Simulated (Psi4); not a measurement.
# SiH2SF (SMILES F[SiH]S): U-wB97X-V/def2-TZVP

Aim: the energy change on altering one bond length of SiH2SF at U-wB97X-V/def2-TZVP, from 2 runs. 

Program for the calculation: Psi4 1.11.

1 further run of the same task is left out (set aside as unsound or not needed).

## Step 1: Starting point

The species is SiH2SF (5 atoms), meant as a doublet with charge 0. SMILES: `F[SiH]S`. Geometry: relaxed at PBE0-D4/def2-TZVP. This is one conformer, not always the lowest.

Bond lengths: F1–Si2 1.603 Å, Si2–S3 2.122 Å, Si2–H4 1.489 Å, S3–H5 1.344 Å. Angles: F1–Si2–S3 112.5°, F1–Si2–H4 107.6°, S3–Si2–H4 105.3°, Si2–S3–H5 95.0°.

## Step 2: A single-point energy at U-wB97X-V/def2-TZVP

run_ase.py

```python
import numpy as np
from ase.calculators.psi4 import Psi4
from ase import Atoms

atoms = Atoms(['F', 'Si', 'S', 'H', 'H'], positions=[
    [-1.242300, -0.527200, 1.134200],
    [-0.629400, -0.168000, -0.303300],
    [1.400700, 0.438500, -0.191800],
    [-0.621800, -1.416500, -1.115500],
    [1.142700, 1.599500, 0.435000],
])
calc = Psi4(atoms=atoms, method='wb97x-v', basis='def2-TZVP', memory='1600MB', num_threads=1, charge=0, multiplicity=2, label='fh2ssi', reference='uks')
calc.psi4.set_options({'puream': True, 'e_convergence': 1e-09, 'd_convergence': 1e-08, 'scf_type': 'pk', 'dft_radial_points': 99, 'dft_spherical_points': 590, 'maxiter': 200})
atoms.calc = calc

print(f'energy: {atoms.get_potential_energy():.6f} eV')
```

Launch:

```bash
python run_ase.py
```

fh2ssi.dat, cut to the lines that bear on the results:

```text
[...]
  Running in c1 symmetry.
[...]
  Nuclear repulsion =  142.484404698713689
[...]
  Multiplicity = 2
[...]
  Nalpha       = 21
  Nbeta        = 20
[...]
    Number of basis functions: 117
[...]
   @UKS iter   1:  -788.61658628917507   -4.72784e-01   4.37685e-03 ADIIS/DIIS
[...]
   @UKS iter  14:  -788.69232883124675   -3.41061e-12   3.59812e-09 DIIS
[...]
   @S^2 Observed:                7.527161081E-01
[...]
    Orbital Energies [Eh]
    ---------------------
    Alpha Occupied:
       1A    -88.873132     2A    -66.196086     3A    -24.760947
       4A     -8.053771     5A     -6.008742     6A     -6.006330
       7A     -6.001761     8A     -5.441388     9A     -3.793680
      10A     -3.791579    11A     -3.789439    12A     -1.325422
      13A     -0.881737    14A     -0.675777    15A     -0.585617
      16A     -0.569211    17A     -0.561288    18A     -0.508496
      19A     -0.452759    20A     -0.394039    21A     -0.317230
    Alpha Virtual:
      22A      0.082219    23A      0.084482    24A      0.104634
      25A      0.142119    26A      0.227696    27A      0.230289
[...]
  @UKS Final Energy:  -788.69232883124675
   => Energetics <=
    Nuclear Repulsion Energy =            142.4844046987136892
    One-Electron Energy =               -1375.5740719947657453
    Two-Electron Energy =                 487.2701802973256235
    DFT Exchange-Correlation Energy =     -43.0429707358982938
    Empirical Dispersion Energy =           0.0000000000000000
    VV10 Nonlocal Energy =                  0.1701289033780010
    Total Energy =                       -788.6923288312467548
[...]
 Multipole Moments:
 ------------------------------------------------------------------------------------
     Multipole            Electronic (a.u.)      Nuclear  (a.u.)        Total (a.u.)
 ------------------------------------------------------------------------------------
 L = 1.  Multiply by 2.5417464519 to convert [e a0] to [Debye]
 Dipole X            :         -1.6519889            1.6339078           -0.0180811
 Dipole Y            :         -0.3579614            0.6829969            0.3250356
 Dipole Z            :          1.5590491           -1.7951422           -0.2360931
 Magnitude           :                                                    0.4021380
[...]
```

On the terminal:

```text
energy: -21461.411414 eV
```

Wall time 2 min (1 thread of Intel Xeon Platinum 8259CL at 2.50GHz (Skylake/Cascade Lake), shared host); peak memory 0.89 GiB.

## Step 3: The distorted shape, same level

calc.dat

```
memory 1600 MB

molecule {
  0 2
  F     -1.113295    -1.107723     0.820787
  Si    -0.500395    -0.748523    -0.616713
  S      1.529705    -0.142023    -0.505213
  H     -0.492795    -1.997023    -1.428913
  H      1.142700     1.599500     0.435000
  units angstrom
  symmetry c1
  no_reorient
  no_com
}

set {
  basis                def2-TZVP
  reference            uks
  puream               true
  e_convergence        1e-09
  d_convergence        1e-08
  scf_type             pk
  dft_radial_points    99
  dft_spherical_points 590
  maxiter              200
}

e_tot, wfn = energy('wb97x-v', return_wfn=True)
print_variables()
```

Launch:

```bash
psi4 -i calc.dat -o calc.out -n 1
```

calc.out, cut to the lines that bear on the results:

```text
[...]
  Running in c1 symmetry.
[...]
  Nuclear repulsion =  139.843026039752374
[...]
  Multiplicity = 2
[...]
  Nalpha       = 21
  Nbeta        = 20
[...]
    Number of basis functions: 117
[...]
   @UKS iter   1:  -788.49179444551953   -6.13318e-01   4.61091e-03 DIIS/ADIIS
[...]
   @UKS iter  19:  -788.60586307651317   -6.93490e-12   8.94151e-09 DIIS
[...]
   @S^2 Observed:                7.847382371E-01
[...]
    Orbital Energies [Eh]
    ---------------------
    Alpha Occupied:
       1A    -88.897681     2A    -66.197165     3A    -24.760662
       4A     -8.072276     5A     -6.028395     6A     -6.024554
       7A     -6.019509     8A     -5.442306     9A     -3.794647
      10A     -3.792453    11A     -3.790386    12A     -1.325040
      13A     -0.846921    14A     -0.668814    15A     -0.579236
      16A     -0.567812    17A     -0.551142    18A     -0.456548
      19A     -0.448570    20A     -0.390738    21A     -0.315560
    Alpha Virtual:
      22A     -0.050988    23A      0.084580    24A      0.103621
      25A      0.142420    26A      0.228118    27A      0.237156
[...]
  @UKS Final Energy:  -788.60586307651317
   => Energetics <=
    Nuclear Repulsion Energy =            139.8430260397523739
    One-Electron Energy =               -1370.2043760875369571
    Two-Electron Energy =                 484.5280199835607959
    DFT Exchange-Correlation Energy =     -42.9425288205412343
    Empirical Dispersion Energy =           0.0000000000000000
    VV10 Nonlocal Energy =                  0.1699958082518536
    Total Energy =                       -788.6058630765130602
[...]
 Multipole Moments:
 ------------------------------------------------------------------------------------
     Multipole            Electronic (a.u.)      Nuclear  (a.u.)        Total (a.u.)
 ------------------------------------------------------------------------------------
 L = 1.  Multiply by 2.5417464519 to convert [e a0] to [Debye]
 Dipole X            :        -15.3846344           15.3067816           -0.0778528
 Dipole Y            :         43.9705202          -43.6880492            0.2824711
 Dipole Z            :         19.2437923          -19.5099483           -0.2661559
 Magnitude           :                                                    0.3958408
[...]
```

Wall time 2.6 min (1 thread of Intel Xeon Platinum 8259CL at 2.50GHz (Skylake/Cascade Lake), shared host); peak memory 0.87 GiB.

## Step 4: Results

At U-wB97X-V/def2-TZVP:

| quantity | value |
| --- | --- |
| first shape: total energy | -788.69233 Eh |
| first shape: dipole moment | 1.02 D |
| first shape: HOMO energy (highest over α and β) | -8.63 eV |
| first shape: LUMO energy (lowest over α and β) | -1.00 eV |
| first shape: ⟨S²⟩ | 0.753 |
| distorted shape: total energy | -788.60586 Eh |
| distorted shape: dipole moment | 1.01 D |
| distorted shape: HOMO energy (highest over α and β) | -8.59 eV |
| distorted shape: LUMO energy (lowest over α and β) | -1.39 eV |
| distorted shape: ⟨S²⟩ | 0.785 |
| energy change with the S3–H5 bond stretched from 1.344 to 2.017 Å | 2.353 eV |

In words: With the S3–H5 bond stretched from 1.344 to 2.017 Å the energy rises by 2.35 eV (227 kJ/mol). The first shape isn't relaxed at this level, so the change isn't measured from a minimum.
